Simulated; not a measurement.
## Nudged elastic band run: BH$_{4}$NO

Input file:

```yaml
crystal:
  periodic: [false, false, false]
  atoms:
    - { symbol: B, position_ang: [0.217256, 0.076489, 0.000939] }
    - { symbol: O, position_ang: [0.463844, -0.241012, 1.308731] }
    - { symbol: H, position_ang: [-0.314694, -0.526396, 1.803151] }
    - { symbol: H, position_ang: [1.164805, 0.437805, -0.655895] }
    - { symbol: "N", position_ang: [-1.0526, 0.00591, -0.605065] }
    - { symbol: H, position_ang: [-1.904506, -0.285179, -0.138465] }
    - { symbol: H, position_ang: [-1.191004, 0.250983, -1.576798] }
basis:
  gaussian: { orbitals: def2-SVP }
hamiltonian:
  xc: b3lyp
  dispersion: d4
neb:
  order_check: false
  images: 5
  f_tol: 0.03
  max_iterations: 60
  final_atoms:
    - { symbol: B, position_ang: [-0.26822788, -1.00573879, -0.73571986] }
    - { symbol: O, position_ang: [0.65267753, 0.54255026, 1.13812594] }
    - { symbol: H, position_ang: [0.57338853, -0.19965013, 1.75655705] }
    - { symbol: H, position_ang: [1.31829626, 0.21150197, 0.51152096] }
    - { symbol: "N", position_ang: [-1.35842293, -0.17178556, -0.82211968] }
    - { symbol: H, position_ang: [-2.11480506, -0.30842001, -1.48769773] }
    - { symbol: H, position_ang: [-1.41980545, 0.65014226, -0.2240687] }
  initial_path:
    images:
      - { positions_ang: [[0.217256, 0.076489, 0.000939], [0.463844, -0.241012, 1.308731], [-0.314694, -0.526396, 1.803151], [1.164805, 0.437805, -0.655895], [-1.0526, 0.00591, -0.605065], [-1.904506, -0.285179, -0.138465], [-1.191004, 0.250983, -1.576798]] }
      - { positions_ang: [[0.1452873, 0.04525218, -1.57e-06], [0.61780662, -0.15200987, 1.31102093], [-0.20797775, -0.41588682, 1.75816547], [1.23987377, 0.26680298, -0.43140038], [-1.14858971, 0.00105514, -0.66254163], [-1.95082494, -0.4528282, -0.30200896], [-1.31247429, 0.42621459, -1.53663586]] }
      - { positions_ang: [[0.0733186, 0.01401536, -0.00094215], [0.77176924, -0.06300774, 1.31331086], [-0.1012615, -0.30537764, 1.71317994], [1.31494254, 0.09580096, -0.20690576], [-1.24457942, -0.00379972, -0.72001825], [-1.99714388, -0.6204774, -0.46555291], [-1.43394458, 0.60144618, -1.49647373]] }
      - { positions_ang: [[0.0013499, -0.01722146, -0.00188272], [0.92573186, 0.02599438, 1.31560078], [0.00545475, -0.19486846, 1.66819442], [1.39001131, -0.07520106, 0.01758885], [-1.34056913, -0.00865458, -0.77749488], [-2.04346282, -0.7881266, -0.62909687], [-1.55541487, 0.77667777, -1.45631159]] }
      - { positions_ang: [[-0.08850936, -0.34672724, -0.2464951], [0.83471375, 0.19817968, 1.2564425], [0.19476601, -0.19646235, 1.69764863], [1.36610629, 0.02036661, 0.18223289], [-1.3465204, -0.06303157, -0.79236981], [-2.06724357, -0.6282244, -0.91529715], [-1.51021173, 0.73449927, -1.04556396]] }
      - { positions_ang: [[-0.17836862, -0.67623301, -0.49110748], [0.74369564, 0.37036497, 1.19728422], [0.38407727, -0.19805624, 1.72710284], [1.34220128, 0.11593429, 0.34687692], [-1.35247166, -0.11740857, -0.80724474], [-2.09102431, -0.4683222, -1.20149744], [-1.46500859, 0.69232077, -0.63481633]] }
      - { positions_ang: [[-0.26822788, -1.00573879, -0.73571986], [0.65267753, 0.54255026, 1.13812594], [0.57338853, -0.19965013, 1.75655705], [1.31829626, 0.21150197, 0.51152096], [-1.35842293, -0.17178556, -0.82211968], [-2.11480506, -0.30842001, -1.48769773], [-1.41980545, 0.65014226, -0.2240687]] }
```

Run as:

```bash
$ dft run input.yaml --threads 1 --pin off --max-ram 2048MiB --backend cpu --events-out ev --progress --plain --runs-dir out
```

Output, in part (warnings, iteration lines):

```
NEB end point (image 0): max|allowed force component| = 9.051e-3 eV/Å (the criterion of neb.relax_end_points is 1.000e-2)
NEB end point (image 6): max|allowed force component| = 1.827e-2 eV/Å (the criterion of neb.relax_end_points is 1.000e-2)
NEB iter   1: max|band force component| = 1.516e1 eV/Å  barrier→ = 8.4359 eV  barrier← = 4.1391 eV  Δτ_max = 0.1996 Å  (167 SCF iters)
NEB iter   2: max|band force component| = 5.104e0 eV/Å  barrier→ = 5.7087 eV  barrier← = 1.4119 eV  Δτ_max = 0.2000 Å  (146 SCF iters)
NEB iter   3: max|band force component| = 2.292e0 eV/Å  barrier→ = 5.2431 eV  barrier← = 0.9463 eV  Δτ_max = 0.2000 Å  (145 SCF iters)
NEB iter   4: max|band force component| = 1.652e0 eV/Å  barrier→ = 4.8904 eV  barrier← = 0.5936 eV  Δτ_max = 0.1978 Å  (138 SCF iters)
NEB iter   5: max|band force component| = 2.099e0 eV/Å  barrier→ = 4.4473 eV  barrier← = 0.1505 eV  Δτ_max = 0.1021 Å  (135 SCF iters)
NEB iter   6: max|band force component| = 1.786e0 eV/Å  barrier→ = 4.4520 eV  barrier← = 0.1552 eV  Δτ_max = 0.0981 Å  (131 SCF iters)
NEB iter   7: max|band force component| = 1.018e0 eV/Å  barrier→ = 4.4594 eV  barrier← = 0.1626 eV  Δτ_max = 0.1998 Å  (133 SCF iters)
NEB iter   8: max|band force component| = 7.873e-1 eV/Å  barrier→ = 4.4272 eV  barrier← = 0.1304 eV  Δτ_max = 0.1983 Å  (130 SCF iters)
NEB iter   9: max|band force component| = 9.823e-1 eV/Å  barrier→ = 4.4253 eV  barrier← = 0.1285 eV  Δτ_max = 0.0872 Å  (126 SCF iters)
NEB iter  10: max|band force component| = 7.584e-1 eV/Å  barrier→ = 4.4215 eV  barrier← = 0.1248 eV  Δτ_max = 0.1007 Å  (121 SCF iters)
NEB iter  11: max|band force component| = 5.630e-1 eV/Å  barrier→ = 4.4459 eV  barrier← = 0.1491 eV  Δτ_max = 0.1010 Å  (126 SCF iters)
NEB iter  12: max|band force component| = 2.758e-1 eV/Å  barrier→ = 4.4129 eV  barrier← = 0.1161 eV  CI = image 5  Δτ_max = 0.2000 Å  (124 SCF iters)
NEB iter  13: max|band force component| = 1.324e0 eV/Å  barrier→ = 4.4119 eV  barrier← = 0.1151 eV  CI = image 5  Δτ_max = 0.0968 Å  (122 SCF iters)
NEB iter  14: max|band force component| = 5.838e-1 eV/Å  barrier→ = 4.4321 eV  barrier← = 0.1353 eV  CI = image 5  Δτ_max = 0.1829 Å  (119 SCF iters)
NEB iter  15: max|band force component| = 8.088e-1 eV/Å  barrier→ = 4.5009 eV  barrier← = 0.2041 eV  CI = image 5  Δτ_max = 0.0948 Å  (116 SCF iters)
NEB iter  16: max|band force component| = 8.708e-1 eV/Å  barrier→ = 4.4988 eV  barrier← = 0.2020 eV  CI = image 5  Δτ_max = 0.0950 Å  (120 SCF iters)
NEB iter  17: max|band force component| = 8.376e-1 eV/Å  barrier→ = 4.5188 eV  barrier← = 0.2220 eV  CI = image 5  Δτ_max = 0.1119 Å  (118 SCF iters)
NEB iter  18: max|band force component| = 9.500e-1 eV/Å  barrier→ = 4.5575 eV  barrier← = 0.2608 eV  CI = image 5  Δτ_max = 0.0845 Å  (112 SCF iters)
NEB iter  19: max|band force component| = 1.046e0 eV/Å  barrier→ = 4.6056 eV  barrier← = 0.3088 eV  CI = image 5  Δτ_max = 0.0871 Å  (114 SCF iters)
NEB iter  20: max|band force component| = 1.116e0 eV/Å  barrier→ = 4.6705 eV  barrier← = 0.3738 eV  CI = image 5  Δτ_max = 0.1852 Å  (118 SCF iters)
NEB iter  21: max|band force component| = 1.101e0 eV/Å  barrier→ = 4.7632 eV  barrier← = 0.4664 eV  CI = image 5  Δτ_max = 0.1408 Å  (128 SCF iters)
NEB iter  22: max|band force component| = 1.115e0 eV/Å  barrier→ = 4.8330 eV  barrier← = 0.5362 eV  CI = image 5  Δτ_max = 0.1974 Å  (119 SCF iters)
NEB iter  23: max|band force component| = 1.081e0 eV/Å  barrier→ = 4.8655 eV  barrier← = 0.5687 eV  CI = image 5  Δτ_max = 0.1976 Å  (128 SCF iters)
NEB iter  24: max|band force component| = 1.182e0 eV/Å  barrier→ = 4.9019 eV  barrier← = 0.6052 eV  CI = image 5  Δτ_max = 0.0993 Å  (134 SCF iters)
NEB iter  25: max|band force component| = 1.227e0 eV/Å  barrier→ = 4.9179 eV  barrier← = 0.6211 eV  CI = image 5  Δτ_max = 0.0992 Å  (128 SCF iters)
NEB iter  26: max|band force component| = 1.259e0 eV/Å  barrier→ = 4.9306 eV  barrier← = 0.6338 eV  CI = image 5  Δτ_max = 0.1949 Å  (129 SCF iters)
NEB iter  27: max|band force component| = 1.225e0 eV/Å  barrier→ = 4.9273 eV  barrier← = 0.6305 eV  CI = image 5  Δτ_max = 0.1914 Å  (137 SCF iters)
NEB iter  28: max|band force component| = 2.705e0 eV/Å  barrier→ = 5.1100 eV  barrier← = 0.8132 eV  CI = image 4  Δτ_max = 0.2000 Å  (139 SCF iters)
NEB iter  29: max|band force component| = 1.361e0 eV/Å  barrier→ = 4.8421 eV  barrier← = 0.5453 eV  CI = image 5  Δτ_max = 0.1974 Å  (133 SCF iters)
NEB iter  30: max|band force component| = 3.480e0 eV/Å  barrier→ = 5.2381 eV  barrier← = 0.9413 eV  CI = image 4  Δτ_max = 0.2000 Å  (137 SCF iters)
NEB iter  31: max|band force component| = 2.817e0 eV/Å  barrier→ = 4.8479 eV  barrier← = 0.5512 eV  CI = image 5  Δτ_max = 0.1921 Å  (135 SCF iters)
NEB iter  32: max|band force component| = 4.607e0 eV/Å  barrier→ = 5.1116 eV  barrier← = 0.8149 eV  CI = image 4  Δτ_max = 0.2000 Å  (132 SCF iters)
NEB iter  33: max|band force component| = 2.811e0 eV/Å  barrier→ = 4.8536 eV  barrier← = 0.5568 eV  CI = image 5  Δτ_max = 0.1961 Å  (133 SCF iters)
NEB iter  34: max|band force component| = 4.071e0 eV/Å  barrier→ = 5.3087 eV  barrier← = 1.0120 eV  CI = image 4  Δτ_max = 0.2000 Å  (144 SCF iters)
NEB iter  35: max|band force component| = 2.256e0 eV/Å  barrier→ = 4.8581 eV  barrier← = 0.5613 eV  CI = image 5  Δτ_max = 0.1935 Å  (136 SCF iters)
NEB iter  36: max|band force component| = 3.441e0 eV/Å  barrier→ = 5.3085 eV  barrier← = 1.0117 eV  CI = image 4  Δτ_max = 0.2000 Å  (134 SCF iters)
NEB iter  37: max|band force component| = 2.201e0 eV/Å  barrier→ = 4.9803 eV  barrier← = 0.6835 eV  CI = image 5  Δτ_max = 0.1972 Å  (138 SCF iters)
NEB iter  38: max|band force component| = 2.992e0 eV/Å  barrier→ = 5.0980 eV  barrier← = 0.8012 eV  CI = image 4  Δτ_max = 0.2000 Å  (139 SCF iters)
NEB iter  39: max|band force component| = 2.422e0 eV/Å  barrier→ = 4.9364 eV  barrier← = 0.6396 eV  CI = image 5  Δτ_max = 0.1955 Å  (141 SCF iters)
NEB iter  40: max|band force component| = 2.618e0 eV/Å  barrier→ = 5.0326 eV  barrier← = 0.7358 eV  CI = image 4  Δτ_max = 0.1010 Å  (138 SCF iters)
NEB iter  41: max|band force component| = 1.826e0 eV/Å  barrier→ = 4.8195 eV  barrier← = 0.5228 eV  CI = image 5  Δτ_max = 0.1993 Å  (128 SCF iters)
NEB iter  42: max|band force component| = 3.222e0 eV/Å  barrier→ = 4.8679 eV  barrier← = 0.5711 eV  CI = image 4  Δτ_max = 0.1010 Å  (130 SCF iters)
NEB iter  43: max|band force component| = 1.743e0 eV/Å  barrier→ = 4.8425 eV  barrier← = 0.5457 eV  CI = image 5  Δτ_max = 0.1981 Å  (128 SCF iters)
NEB iter  44: max|band force component| = 1.325e0 eV/Å  barrier→ = 4.6774 eV  barrier← = 0.3806 eV  CI = image 5  Δτ_max = 0.2000 Å  (133 SCF iters)
NEB iter  45: max|band force component| = 1.288e0 eV/Å  barrier→ = 4.6001 eV  barrier← = 0.3033 eV  CI = image 5  Δτ_max = 0.1008 Å  (128 SCF iters)
NEB iter  46: max|band force component| = 1.300e0 eV/Å  barrier→ = 4.5551 eV  barrier← = 0.2583 eV  CI = image 5  Δτ_max = 0.0997 Å  (123 SCF iters)
NEB iter  47: max|band force component| = 1.216e0 eV/Å  barrier→ = 4.5397 eV  barrier← = 0.2429 eV  CI = image 5  Δτ_max = 0.1729 Å  (125 SCF iters)
NEB iter  48: max|band force component| = 5.499e-1 eV/Å  barrier→ = 4.5332 eV  barrier← = 0.2364 eV  CI = image 5  Δτ_max = 0.1994 Å  (123 SCF iters)
NEB iter  49: max|band force component| = 4.271e-1 eV/Å  barrier→ = 4.5007 eV  barrier← = 0.2039 eV  CI = image 5  Δτ_max = 0.1951 Å  (127 SCF iters)
NEB iter  50: max|band force component| = 2.417e-1 eV/Å  barrier→ = 4.4663 eV  barrier← = 0.1695 eV  CI = image 5  Δτ_max = 0.1387 Å  (124 SCF iters)
NEB iter  51: max|band force component| = 6.095e-1 eV/Å  barrier→ = 4.4637 eV  barrier← = 0.1670 eV  CI = image 5  Δτ_max = 0.0711 Å  (122 SCF iters)
NEB iter  52: max|band force component| = 5.987e-1 eV/Å  barrier→ = 4.4702 eV  barrier← = 0.1735 eV  CI = image 5  Δτ_max = 0.1412 Å  (124 SCF iters)
NEB iter  53: max|band force component| = 3.975e-1 eV/Å  barrier→ = 4.4667 eV  barrier← = 0.1699 eV  CI = image 5  Δτ_max = 0.1940 Å  (126 SCF iters)
NEB iter  54: max|band force component| = 3.166e0 eV/Å  barrier→ = 5.0319 eV  barrier← = 0.7352 eV  CI = image 4  Δτ_max = 0.0992 Å  (129 SCF iters)
NEB iter  55: max|band force component| = 2.479e0 eV/Å  barrier→ = 5.5287 eV  barrier← = 1.2320 eV  CI = image 4  Δτ_max = 0.2000 Å  (128 SCF iters)
NEB iter  56: max|band force component| = 1.383e0 eV/Å  barrier→ = 5.6193 eV  barrier← = 1.3226 eV  CI = image 4  Δτ_max = 0.2000 Å  (134 SCF iters)
NEB iter  57: max|band force component| = 4.058e0 eV/Å  barrier→ = 5.4441 eV  barrier← = 1.1473 eV  CI = image 4  Δτ_max = 0.1014 Å  (133 SCF iters)
NEB iter  58: max|band force component| = 7.766e-1 eV/Å  barrier→ = 5.4353 eV  barrier← = 1.1386 eV  CI = image 4  Δτ_max = 0.1993 Å  (129 SCF iters)
NEB iter  59: max|band force component| = 8.793e-1 eV/Å  barrier→ = 5.1864 eV  barrier← = 0.8896 eV  CI = image 4  Δτ_max = 0.0999 Å  (133 SCF iters)
NEB iter  60: max|band force component| = 1.044e0 eV/Å  barrier→ = 5.0933 eV  barrier← = 0.7965 eV  CI = image 4  Δτ_max = 0.1007 Å  (127 SCF iters)
Error: NEB band did not converge after 60 iterations: max|band force component| = 1.04e0 eV/Å (threshold 3.0e-2); raise `neb.max_iterations` in a new run, which can start from the last band evaluated (`neb.initial_path`, with `crystal.atoms` and `neb.final_atoms` set to its first and last images), …
```

The run ended unconverged. The band didn't meet its force threshold, so its energies are provisional: the largest band force was still 1.04 eV/Å, and over the last iterations the top moved between 5.09 and 5.44 eV. Neighbouring images lie up to 1.8 Å apart, so the band is torn or far too coarse. The orbitals stay closed-shell, which can raise the energy where a bond breaks towards radicals; this wasn't checked here.

Final band (atoms are numbered from 1 in the order of the input):

```tsv
image	path coordinate (Å)	energy (kcal/mol)	B1–O2 (Å)	B1–H4 (Å)	O2–H4 (Å)
0	0.00	0.0	1.37	1.21	2.19
1	1.62	14.9	1.35	1.21	2.17
2	3.24	0.1	1.37	1.21	2.19
3	4.85	14.4	1.36	1.21	2.17
4	6.48	117.5	1.92	1.29	1.34
5	8.24	103.8	3.08	2.34	0.98
6	9.99	99.1	2.60	2.36	0.97
```

Time of the run: 7 min on 1 thread of Arm Neoverse V1, on a shared host, peak memory 0.11 GiB.
